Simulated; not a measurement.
Input for the program: R-r2SCAN/def2-TZVPP on F2, 2S+1 = 1, a spin state set in the input, which need not be the lowest, a point of a bond scan (R = 1.381 Å).

Input:
```yaml
crystal:
  periodic: [false, false, false]
  atoms:
    - {symbol: F, position_ang: [0.00000000, 0.00000000, 0.00000000]}
    - {symbol: F, position_ang: [0.00000000, 0.00000000, 1.38115100]}
basis:
  gaussian:
    orbitals: def2-TZVPP
    pivot_positions_ang: [[0.00000000, 0.00000000, 0.00000000], [0.00000000, 0.00000000, 1.38115100]]
hamiltonian:
  xc: {name: r2SCAN}
output: {forces: true, orbitals: {seedname: ./end}}
```

Q: What total energy does the run end on?

A: -199.5172 hartree.
